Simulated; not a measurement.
Input file for the program: R-CCSD(T)/cc-pVDZ on H2O2 (SMILES OO).

Input:
```yaml
crystal:
  periodic: [false, false, false]
  atoms:
    - {symbol: O, position_ang: [-0.61557604, -0.05788777, 0.38316321]}
    - {symbol: O, position_ang: [0.61562593, -0.05429104, -0.38360931]}
    - {symbol: H, position_ang: [-1.19250173, 0.44901154, -0.20607379]}
    - {symbol: H, position_ang: [1.19210259, 0.44841896, 0.20964252]}
basis:
  gaussian:
    orbitals: cc-pVDZ
magnetization: {spin_polarized: false}
correlation: {method: ccsd_t, electrons: outside_noble_gas}
accuracy: high
relax: {f_tol: 0.0005, max_steps: 60}
scf: {lower_state_search: off}
output: {forces: true}
```

Program output:

```
WARN dft: RAYON_NUM_THREADS=1 ignored (pool sized by the plan → 1); use --threads N
Functional definition: HF
these checks for a lower state are left out or cut short: starts, cluster_reference, orbital_swaps, neighbouring_geometries, increment
integrals: 0.02 GiB planned
810 factors; integrals over basis functions are off by at most 1.7e-9 eV
mean field: 0.07 GiB planned
mean field evaluation 1: about -4102.2018 eV, gradient 2.1e1 eV
mean field evaluation 2: about -4102.2024 eV, gradient 2.1e1 eV
mean field evaluation 4: about -4103.0323 eV, gradient 1.7e0 eV
mean field evaluation 8: about -4103.0394 eV, gradient 5.1e-3 eV
mean field -4103.03941437 eV, -150.7839173381 hartree, gradient 2.0e-8 eV, S^2 0.000000; 0 other end points of the search recorded, 0 dependent functions left out
2 core orbitals not correlated
reference -4103.03941437 eV, -150.7839173381 hartree; 7, 7 occupied and 29, 29 virtual orbitals, 810 factors
densities: 0.10 GiB planned
second order -10.51694884 eV of doubles, -0.00000000 eV of singles
coupled cluster: 0.09 GiB planned
cycle   1  -10.57781905 eV  change   -6.1e-2 eV  update   5.9e-2
cycle   2  -10.85030132 eV  change   -2.7e-1 eV  update   1.9e-2
cycle   3  -10.90220407 eV  change   -5.2e-2 eV  update   7.9e-3
cycle   4  -10.90265239 eV  change   -4.5e-4 eV  update   2.0e-3
cycle   5  -10.90357778 eV  change   -9.3e-4 eV  update   7.8e-4
cycle   6  -10.90327636 eV  change    3.0e-4 eV  update   2.9e-4
cycle   7  -10.90316146 eV  change    1.1e-4 eV  update   9.9e-5
cycle   8  -10.90315099 eV  change    1.0e-5 eV  update   4.7e-5
cycle   9  -10.90315244 eV  change   -1.5e-6 eV  update   2.4e-5
cycle  10  -10.90315733 eV  change   -4.9e-6 eV  update   8.9e-6
cycle  11  -10.90316099 eV  change   -3.7e-6 eV  update   2.7e-6
cycle  12  -10.90315863 eV  change    2.4e-6 eV  update   8.2e-7
cycle  13  -10.90315856 eV  change    6.7e-8 eV  update   2.2e-7
cycle  14  -10.90315826 eV  change    3.0e-7 eV  update   8.9e-8
cycle  15  -10.90315831 eV  change   -5.0e-8 eV  update   3.5e-8
cycle  16  -10.90315828 eV  change    3.4e-8 eV  update   2.1e-8
cycle  17  -10.90315740 eV  change    8.7e-7 eV  update   1.1e-7
cycle  18  -10.90315744 eV  change   -3.7e-8 eV  update   3.6e-8
cycle  19  -10.90315737 eV  change    6.7e-8 eV  update   1.3e-8
cycle  20  -10.90315737 eV  change   -1.1e-9 eV  update   5.1e-9
cycle  21  -10.90315738 eV  change   -2.4e-9 eV  update   1.9e-9
cycle  22  -10.90315738 eV  change  -5.1e-10 eV  update  7.5e-10
perturbative correction -0.24954809 eV, -0.0091707233 hartree
the calculation of the forces begins
relax step   1: F+E_penalty+E_count = -4114.19211984 eV  Δ(F+E_penalty+E_count) = +0.000e0 eV  max|allowed force component| = 4.555e-1 eV/Å  Δτ_max = 0.0000 Å  (53 SCF iters, accepted)
these checks for a lower state are left out or cut short: starts, cluster_reference, orbital_swaps, neighbouring_geometries, increment
integrals: 0.02 GiB planned
810 factors; integrals over basis functions are off by at most 1.7e-9 eV
mean field: 0.07 GiB planned
mean field evaluation 16: about -4103.0182 eV, gradient 7.3e-1 eV
mean field -4103.02057063 eV, -150.7832248434 hartree, gradient 3.2e-8 eV, S^2 0.000000; 0 other end points of the search recorded, 0 dependent functions left out
2 core orbitals not correlated
reference -4103.02057063 eV, -150.7832248434 hartree; 7, 7 occupied and 29, 29 virtual orbitals, 810 factors
densities: 0.10 GiB planned
second order -10.53934159 eV of doubles, -0.00000000 eV of singles
coupled cluster: 0.09 GiB planned
cycle   1  -10.59345309 eV  change   -5.4e-2 eV  update   6.0e-2
cycle   2  -10.86904380 eV  change   -2.8e-1 eV  update   2.0e-2
cycle   3  -10.92241576 eV  change   -5.3e-2 eV  update   8.1e-3
cycle   4  -10.92294030 eV  change   -5.2e-4 eV  update   2.0e-3
cycle   5  -10.92389564 eV  change   -9.6e-4 eV  update   7.9e-4
cycle   6  -10.92359269 eV  change    3.0e-4 eV  update   2.9e-4
cycle   7  -10.92347637 eV  change    1.2e-4 eV  update   1.0e-4
cycle   8  -10.92346806 eV  change    8.3e-6 eV  update   4.7e-5
cycle   9  -10.92346854 eV  change   -4.8e-7 eV  update   2.4e-5
cycle  10  -10.92347345 eV  change   -4.9e-6 eV  update   9.2e-6
cycle  11  -10.92347684 eV  change   -3.4e-6 eV  update   2.8e-6
cycle  12  -10.92347466 eV  change    2.2e-6 eV  update   8.6e-7
cycle  13  -10.92347462 eV  change    3.9e-8 eV  update   2.3e-7
cycle  14  -10.92347434 eV  change    2.8e-7 eV  update   8.4e-8
cycle  15  -10.92347431 eV  change    3.2e-8 eV  update   3.6e-8
cycle  16  -10.92347427 eV  change    4.2e-8 eV  update  
[...]
correlated: weight in the atoms' cores, before any rotation towards them, 1.000 or more for the frozen orbitals, at most 0.000 for the correlated occupied ones
reference -4102.98857947 eV, -150.7820491901 hartree; 7, 7 occupied and 29, 29 virtual orbitals, 810 factors
densities: 0.10 GiB planned
second order -10.57035795 eV of doubles, -0.00000000 eV of singles
coupled cluster: 0.09 GiB planned
cycle   1  -10.61425638 eV  change   -4.4e-2 eV  update   6.1e-2
cycle   2  -10.89507741 eV  change   -2.8e-1 eV  update   2.0e-2
cycle   3  -10.95117688 eV  change   -5.6e-2 eV  update   8.4e-3
cycle   4  -10.95185031 eV  change   -6.7e-4 eV  update   2.1e-3
cycle   5  -10.95286580 eV  change   -1.0e-3 eV  update   8.1e-4
cycle   6  -10.95255692 eV  change    3.1e-4 eV  update   3.1e-4
cycle   7  -10.95243755 eV  change    1.2e-4 eV  update   1.0e-4
cycle   8  -10.95243117 eV  change    6.4e-6 eV  update   4.9e-5
cycle   9  -10.95243080 eV  change    3.8e-7 eV  update   2.5e-5
cycle  10  -10.95243664 eV  change   -5.8e-6 eV  update   1.0e-5
cycle  11  -10.95243977 eV  change   -3.1e-6 eV  update   3.2e-6
cycle  12  -10.95243722 eV  change    2.5e-6 eV  update   9.5e-7
cycle  13  -10.95243714 eV  change    8.1e-8 eV  update   2.7e-7
cycle  14  -10.95243681 eV  change    3.3e-7 eV  update   1.0e-7
cycle  15  -10.95243684 eV  change   -2.7e-8 eV  update   4.1e-8
cycle  16  -10.95243686 eV  change   -1.8e-8 eV  update   2.8e-8
cycle  17  -10.95243682 eV  change    3.6e-8 eV  update   1.8e-8
cycle  18  -10.95243675 eV  change    7.6e-8 eV  update   9.2e-8
cycle  19  -10.95243674 eV  change    2.9e-9 eV  update   2.7e-8
cycle  20  -10.95243676 eV  change   -1.3e-8 eV  update   8.8e-9
cycle  21  -10.95243676 eV  change   -5.5e-9 eV  update   3.2e-9
cycle  22  -10.95243676 eV  change   -2.3e-9 eV  update   1.4e-9
cycle  23  -10.95243676 eV  change  -2.7e-10 eV  update  6.2e-10
perturbative correction -0.25784542 eV, -0.0094756445 hartree
the calculation of the forces begins
relax step   5: F+E_penalty+E_count = -4114.19886166 eV  Δ(F+E_penalty+E_count) = -3.983e-5 eV  max|allowed force component| = 4.602e-3 eV/Å  Δτ_max = 0.0024 Å  (46 SCF iters, accepted)
these checks for a lower state are left out or cut short: starts, cluster_reference, orbital_swaps, neighbouring_geometries, increment
integrals: 0.02 GiB planned
810 factors; integrals over basis functions are off by at most 1.7e-9 eV
mean field: 0.07 GiB planned
mean field -4102.98850651 eV, -150.7820465089 hartree, gradient 2.8e-8 eV, S^2 0.000000; 0 other end points of the search recorded, 0 dependent functions left out
2 core orbitals not correlated
reference -4102.98850651 eV, -150.7820465089 hartree; 7, 7 occupied and 29, 29 virtual orbitals, 810 factors
densities: 0.10 GiB planned
second order -10.57035878 eV of doubles, -0.00000000 eV of singles
coupled cluster: 0.09 GiB planned
cycle   1  -10.61421870 eV  change   -4.4e-2 eV  update   6.1e-2
cycle   2  -10.89509271 eV  change   -2.8e-1 eV  update   2.0e-2
cycle   3  -10.95122894 eV  change   -5.6e-2 eV  update   8.4e-3
cycle   4  -10.95190854 eV  change   -6.8e-4 eV  update   2.1e-3
cycle   5  -10.95292460 eV  change   -1.0e-3 eV  update   8.1e-4
cycle   6  -10.95261473 eV  change    3.1e-4 eV  update   3.1e-4
cycle   7  -10.95249571 eV  change    1.2e-4 eV  update   1.0e-4
cycle   8  -10.95248888 eV  change    6.8e-6 eV  update   4.9e-5
cycle   9  -10.95248847 eV  change    4.1e-7 eV  update   2.5e-5
cycle  10  -10.95249443 eV  change   -6.0e-6 eV  update   1.0e-5
cycle  11  -10.95249793 eV  change   -3.5e-6 eV  update   3.2e-6
cycle  12  -10.95249519 eV  change    2.7e-6 eV  update   9.5e-7
cycle  13  -10.95249511 eV  change    8.2e-8 eV  update   2.7e-7
cycle  14  -10.95249478 eV  change    3.3e-7 eV  update   1.1e-7
cycle  15  -10.95249475 eV  change    3.1e-8 eV  update   4.6e-8
cycle  16  -10.95249472 eV  change    3.0e-8 eV  update   2.6e-8
cycle  17  -10.95249473 eV  change   -1.2e-8 eV  update   2.0e-8
cycle  18  -10.95249421 eV  change    5.3e-7 eV  update   9.4e-8
cycle  19  -10.95249421 eV  change   -3.4e-9 eV  update   2.7e-8
cycle  20  -10.95249420 eV  change    1.0e-8 eV  update   9.4e-9
cycle  21  -10.95249420 eV  change  -3.8e-10 eV  update   3.8e-9
cycle  22  -10.95249420 eV  change  -6.1e-10 eV  update   1.4e-9
perturbative correction -0.25788314 eV, -0.0094770305 hartree
the calculation of the forces begins
mean field evaluation 64: about -4102.9878 eV, gradient 1.7e-2 eV
relax step   6: F+E_penalty+E_count = -4114.19888385 eV  Δ(F+E_penalty+E_count) = -2.219e-5 eV  max|allowed force component| = 2.674e-3 eV/Å  Δτ_max = 0.0032 Å  (44 SCF iters, accepted)
these checks for a lower state are left out or cut short: starts, cluster_reference, orbital_swaps, neighbouring_geometries, increment
integrals: 0.02 GiB planned
810 factors; integrals over basis functions are off by at most 1.7e-9 eV
mean field: 0.07 GiB planned
mean field -4102.98851656 eV, -150.7820468781 hartree, gradient 4.7e-8 eV, S^2 0.000000; 0 other end points of the search recorded, 0 dependent functions left out
2 core orbitals not correlated
reference -4102.98851656 eV, -150.7820468781 hartree; 7, 7 occupied and 29, 29 virtual orbitals, 810 factors
densities: 0.10 GiB planned
second order -10.57035985 eV of doubles, -0.00000000 eV of singles
coupled cluster: 0.09 GiB planned
cycle   1  -10.61416975 eV  change   -4.4e-2 eV  update   6.1e-2
cycle   2  -10.89504987 eV  change   -2.8e-1 eV  update   2.0e-2
cycle   3  -10.95119950 eV  change   -5.6e-2 eV  update   8.4e-3
cycle   4  -10.95187963 eV  change   -6.8e-4 eV  update   2.1e-3
cycle   5  -10.95289628 eV  change   -1.0e-3 eV  update   8.1e-4
cycle   6  -10.95258750 eV  change    3.1e-4 eV  update   3.1e-4
cycle   7  -10.95246776 eV  change    1.2e-4 eV  update   1.0e-4
cycle   8  -10.95246138 eV  change    6.4e-6 eV  update   4.9e-5
cycle   9  -10.95246053 eV  change    8.4e-7 eV  update   2.5e-5
cycle  10  -10.95246691 eV  change   -6.4e-6 eV  update   1.0e-5
cycle  11  -10.95246994 eV  change   -3.0e-6 eV  update   3.2e-6
cycle  12  -10.95246748 eV  change    2.5e-6 eV  update   9.4e-7
cycle  13  -10.95246719 eV  change    2.9e-7 eV  update   2.7e-7
cycle  14  -10.95246694 eV  change    2.5e-7 eV  update   1.0e-7
cycle  15  -10.95246689 eV  change    5.0e-8 eV  update   4.1e-8
cycle  16  -10.95246688 eV  change    1.2e-8 eV  update   2.4e-8
cycle  17  -10.95246684 eV  change    3.8e-8 eV  update   2.0e-8
cycle  18  -10.95246658 eV  change    2.6e-7 eV  update   1.0e-7
cycle  19  -10.95246660 eV  change   -2.4e-8 eV  update   3.2e-8
cycle  20  -10.95246659 eV  change    8.5e-9 eV  update   9.7e-9
cycle  21  -10.95246660 eV  change   -2.4e-9 eV  update   3.5e-9
cycle  22  -10.95246660 eV  change  -3.7e-10 eV  update   1.5e-9
perturbative correction -0.25790219 eV, -0.0094777307 hartree
the calculation of the forces begins
relax step   7: F+E_penalty+E_count = -4114.19888534 eV  Δ(F+E_penalty+E_count) = -1.493e-6 eV  max|allowed force component| = 5.725e-5 eV/Å  Δτ_max = 0.0008 Å  (35 SCF iters, accepted)
Total energy: -4114.19888534 eV, -151.1940203323 hartree
Atom 0 at    -0.618228    -0.052887     0.397149 Å, force     0.000025    -0.000031     0.000055 eV/Å
Atom 1 at     0.618273    -0.049177    -0.397555 Å, force    -0.000025    -0.000031    -0.000055 eV/Å
Atom 2 at    -1.188859     0.443979    -0.211906 Å, force    -0.000057     0.000031    -0.000047 eV/Å
Atom 3 at     1.188464     0.443337     0.215435 Å, force     0.000057     0.000031     0.000047 eV/Å
Dipole moment:    -0.000160     0.359054     0.001428 e Å
Checks for a lower state left out: starts, cluster_reference, orbital_swaps, neighbouring_geometries, increment
```

The run converged.

Cost: about 18 core-seconds (a rough figure).
